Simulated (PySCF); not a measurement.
# CH5Al (AlH2Me) at 6 levels

Aim: a comparison of 6 runs (PBE/STO-3G, PBE0/STO-3G, r2SCAN/STO-3G, wB97X-V/STO-3G, UMP2/STO-3G, NEVPT2(2,2)/STO-3G) of CH5Al (AlH2Me). Input form: a Python script.

Program for the calculation: PySCF 2.14.0.

**1. The molecule**

CH5Al has 7 atoms, charge 0, and is taken as a singlet. As SMILES, `[H][Al]([H])[CH3]`. The C4–H7 distance was set to 1.977 Å, away from the relaxed value. At this shape a bond of the SMILES string is far longer than usual.

Bond lengths: Al1–C4 1.985 Å, Al1–H2 1.551 Å, Al1–H3 1.551 Å, C4–H5 1.097 Å, C4–H6 1.098 Å. Angles: Al1–C4–H5 113.2°, Al1–C4–H6 112.2°, H2–Al1–C4 123.8°, H3–Al1–C4 123.7°, H5–C4–H6 106.1°, H2–Al1–H3 112.5°.

**2. The energy at PBE/STO-3G (run 1)**

Input file job.py:

```python
from pyscf import gto, dft

molecule = gto.M(
    atom='''
Al     0.239744     2.912618    -0.909382
H      3.163849     3.110567    -0.829427
H     -1.062882     5.538638    -0.966036
C     -1.629271    -0.338694    -0.909211
H     -1.859458    -1.149953    -2.803378
H     -3.542505    -0.141690    -0.131438
H      0.094278    -2.954851     1.124765
''',
    charge=0,
    max_memory=1860,
    verbose=3,
    unit='bohr',
    basis='sto-3g',
    spin=0,
)

myscf = dft.RKS(molecule)
myscf.xc = 'pbe'
myscf.conv_tol = 1e-10
myscf.grids.level = 5
myscf.kernel()
if not myscf.converged:
    myscf = myscf.newton().run(myscf.mo_coeff, myscf.mo_occ)

energy = myscf.e_tot
print('E = %.10f Eh' % energy)
```

Command:

```sh
$ OMP_NUM_THREADS=1 python job.py
```

The program printed:

```text
converged SCF energy = -279.751427918214
E = -279.7514279182 Eh
```

It took 3.6 s on 1 thread of Arm Neoverse V1, shared host; peak memory 0.2 GiB.

**3. The energy at PBE0/STO-3G (run 2)**

Input file run.py:

```python
from pyscf import gto, dft

system = gto.Mole()
system.atom = '''
Al     0.126867     1.541291    -0.481224
H      1.674237     1.646041    -0.438914
H     -0.562453     2.930921    -0.511204
C     -0.862173    -0.179229    -0.481134
H     -0.983983    -0.608529    -1.483484
H     -1.874613    -0.074979    -0.069554
H      0.049890    -1.563640     0.595200
'''
system.basis = 'sto-3g'
system.spin = 0
system.max_memory = 1860
system.verbose = 3
system.build()

myscf = dft.RKS(system, xc='pbe0')
myscf.conv_tol = 1e-10
myscf.grids.level = 5
myscf.kernel()
if not myscf.converged:
    myscf = myscf.newton().run(myscf.mo_coeff, myscf.mo_occ)

etot = myscf.e_tot
print(f'total energy: {etot:.8f} hartree')
```

Command:

```sh
$ OMP_NUM_THREADS=1 python run.py
```

The program printed:

```text
converged SCF energy = -279.787082364951
total energy: -279.78708236 hartree
```

Wall time 3.3 s (1 thread of Arm Neoverse V1, shared host); peak memory 0.2 GiB.

Runs 3 to 4 aren't shown in full; the table further down has their settings and results.

**4. A single-point energy at UMP2/STO-3G (run 5)**

Input file run.py:

```python
from pyscf import gto, mp

molecule = gto.M(
    atom=[
    ('Al', (0.126867, 1.541291, -0.481224)),
    ('H', (1.674237, 1.646041, -0.438914)),
    ('H', (-0.562453, 2.930921, -0.511204)),
    ('C', (-0.862173, -0.179229, -0.481134)),
    ('H', (-0.983983, -0.608529, -1.483484)),
    ('H', (-1.874613, -0.074979, -0.069554)),
    ('H', (0.049890, -1.563640, 0.595200)),
],
    spin=0,
    max_memory=1860,
    basis='sto-3g',
    verbose=4,
)

hf = molecule.UHF()
hf.conv_tol = 1e-10
hf.kernel()
if not hf.converged:
    hf = hf.newton().run(hf.mo_coeff, hf.mo_occ)
for _ in range(3):
    mo, _, stable, _ = hf.stability(return_status=True)
    if stable:
        break
    hf.kernel(hf.make_rdm1(mo, hf.mo_occ))

pt = mp.MP2(hf, frozen=6).run()
energy = pt.e_tot
print('E = %.10f Eh' % energy)
```

Command:

```sh
$ OMP_NUM_THREADS=1 python run.py
```

The program printed:

```text
PySCF version 2.14.0

[... 91 lines left out ...]
converged SCF energy = -279.099468955879  <S^2> = 3.7555736e-11  2S+1 = 1
[... 64 lines left out ...]
converged SCF energy = -279.154608598266  <S^2> = 0.76280886  2S+1 = 2.0127681
[... 3 lines left out ...]
******** <class 'pyscf.mp.ump2.UMP2'> ********
nocc = (np.int64(6), np.int64(6)), nmo = (13, 13)
frozen orbitals 6
E(UMP2) = -279.227292068183  E_corr = -0.0726834699167692
E(SCS-UMP2) = -279.236929497024  E_corr = -0.0823208987584749
E_corr(same-spin) = -0.00565299824036326
E_corr(oppo-spin) = -0.0670304716764059
E = -279.2272920682 Eh
```

Wall time 1 s (1 thread of Arm Neoverse V1, shared host); peak memory 0.12 GiB.

**5. The energy at NEVPT2(2,2)/STO-3G (run 6)**

Input file job.py:

```python
import numpy
from pyscf import gto, scf, mp, mcscf, mrpt

system = gto.M(
    atom=[
    ('Al', (0.126867, 1.541291, -0.481224)),
    ('H', (1.674237, 1.646041, -0.438914)),
    ('H', (-0.562453, 2.930921, -0.511204)),
    ('C', (-0.862173, -0.179229, -0.481134)),
    ('H', (-0.983983, -0.608529, -1.483484)),
    ('H', (-1.874613, -0.074979, -0.069554)),
    ('H', (0.049890, -1.563640, 0.595200)),
],
    max_memory=1860,
    charge=0,
    basis='sto-3g',
    verbose=3,
)

hf = system.RHF()
hf.conv_tol = 1e-10
hf.kernel()
if not hf.converged:
    hf = hf.newton().run(hf.mo_coeff, hf.mo_occ)

pt = mp.MP2(scf.addons.convert_to_uhf(hf)).run()
noons, natorbs = mcscf.addons.make_natural_orbitals(pt)
print('natural occupations', numpy.round(noons[:40], 4))
cas = mcscf.CASSCF(hf, 2, 2)
cas.fix_spin_(ss=0.0)
cas.natorb = True
cas.kernel(natorbs)
e_pt2 = mrpt.NEVPT(cas).kernel()
etot = cas.e_tot + e_pt2
print('Final energy', etot)
```

Command:

```sh
$ OMP_NUM_THREADS=1 python job.py
```

The program printed:

```text
converged SCF energy = -279.099468955884
E(UMP2) = -279.235970411366  E_corr = -0.136501455481611
E(SCS-UMP2) = -279.252223502797  E_corr = -0.15275454691261
natural occupations [2.     2.     1.9998 1.9995 1.9995 1.9992 1.99   1.9882 1.9862 1.9848
 1.9789 1.9023 0.0985 0.0229 0.0143 0.0124 0.01   0.0099 0.0036]
CASSCF energy = -279.186714516740
CASCI E = -279.186714516740  E(CI) = -1.16492305155816  S^2 = 0.0000000
Sr    (-1)',   E = 0.00000000000049
Si    (+1)',   E = -0.00000000000128
Sijrs (0)  ,   E = -0.06954672022170
Sijr  (+1) ,   E = -0.00189767514563
Srsi  (-1) ,   E = -0.00245074753710
Srs   (-2) ,   E = -0.00005966247469
Sij   (+2) ,   E = -0.00030652145191
Sir   (0)' ,   E = -0.00699618316696
Nevpt2 Energy = -0.081257509998799
Final energy -279.26797202673885
```

Run time: 0.89 s. Hardware: 1 thread of Arm Neoverse V1, shared host; peak memory 0.12 GiB.

**6. Overview of the runs**

| run | level | nlc grid | integration grid | energy (Eh) | dipole moment (D) of the reference | HOMO energy (eV) | LUMO energy (eV) | wall time |
| --- | --- | --- | --- | --- | --- | --- | --- | --- |
| 1 | PBE/STO-3G | – | 5 | -279.751428 | 0.78 | -3.85 | 0.76 | 3.6 s |
| 2 | PBE0/STO-3G | – | 5 | -279.787082 | 0.80 | -4.91 | 1.91 | 3.3 s |
| 3 | r2SCAN/STO-3G | – | 5 | -279.904895 | 0.86 | -4.10 | 0.86 | 5.1 s |
| 4 | wB97X-V/STO-3G | 1 | 5 | -279.899704 | 0.85 | -7.23 | 4.30 | 25 s |
| 5 | UMP2/STO-3G | – | – | -279.227292 | 0.48 | -8.51 | 8.04 | 1 s |
| 6 | NEVPT2(2,2)/STO-3G | – | – | -279.267972 | 1.12 | -7.07 | 6.33 | 0.89 s |

**7. Outcome**

| quantity | value |
| --- | --- |
| run 6: total energy | -279.26797 Eh |
| run 6: dipole moment (Hartree–Fock density) | 1.12 D |
| run 6: HOMO energy (Hartree–Fock orbitals) | -7.07 eV |
| run 6: LUMO energy (Hartree–Fock orbitals) | 6.33 eV |
| run 6: HOMO–LUMO gap (Hartree–Fock orbitals) | 13.40 eV |

What this shows: Over runs 1, 2, 3, 4 the dipole moment (its size) runs from 0.78 D (PBE/STO-3G) to 0.86 D (r2SCAN/STO-3G). Over runs 1, 2, 3, 4 the HOMO–LUMO gap runs from 4.61 eV (PBE/STO-3G) to 11.52 eV (wB97X-V/STO-3G). Totals of different functionals can't be ranked against each other. In runs 1, 2, 3, 4, 5, 6 the basis is minimal, so the values are rough. Spin contamination of the reference: run 5 ⟨S²⟩ = 0.76. Where it is this large, the reference is a mixture of spin states, and values that rest on it are in doubt. All runs together took 39 s, the longest 25 s.
